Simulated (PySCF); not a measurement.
An unknown gives this computed stick spectrum. Computed with PySCF, TDDFT PBE0/def2-SVPD, vertical, gas phase, core orbitals frozen in the response. Geometries: GFN2-xTB, one conformer each.

```tsv
state	ν̃ (cm⁻¹)	f	main configurations (H = HOMO, L = LUMO)
S1	51670	0.0010	H→L+1 (93%)
S2	54840	0.144	H→L (80%), H-1→L+1 (16%)
S3	58690	0.023	H→L+2 (97%)
S4	59410	0.0083	H-1→L (92%)
S5	62690	0.026	H→L+3 (97%)
S6	63850	0.012	H→L+4 (97%)
```

Triplets computed (Tamm–Dancoff): 5.26, 6.00 eV.

Orbital energies (eV): HOMO-3 -10.39, HOMO-2 -10.09, HOMO-1 -9.08, HOMO -7.74, LUMO 0.08, LUMO+1 0.43, LUMO+2 0.69.

Problem. Which candidate is it? All have the formula C5H5N.
A. `N#C[C@H]1[C@H]2C[C@@H]12`
B. `N#C[C@]12C[C@H]1C2`
C. `N1=C[C@H]1C#CC`

Solution. B. Its S1 lies at 6.41 eV; the nearest of the others has S1 at 7.45 eV. S1 is HOMO→LUMO+1 (93%). Löwdin shares by element: HOMO carbon 55% or more, nitrogen 19% (atoms not listed hold the other 26%); LUMO carbon 55% or more, nitrogen 24% (atoms not listed hold the other 21%). At the same level the other candidates give, for their lowest levels:
- `N#C[C@H]1[C@H]2C[C@@H]12`: 7.45 eV (f 0.000); 7.46 eV (f 0.004); 7.56 eV (f 0.000); 7.92 eV (f 0.049); 8.05 eV (f 0.000); T1 6.24 eV; HOMO -8.31, LUMO 0.48 eV
- `CC#C[C@@H]1C=N1`: 4.52 eV (f 0.011); 5.52 eV (f 0.000); 6.10 eV (f 0.023); 6.52 eV (f 0.026); 6.58 eV (f 0.007); T1 3.93 eV; HOMO -6.90, LUMO -0.81 eV

Run times: 3 timed runs behind this (TDDFT PBE0/def2-SVPD; inputs of 11 atoms) needed 9.5 to 22 s of wall time each, on one thread of various Arm Neoverse and Intel Xeon processors. The hosts were shared with other jobs.
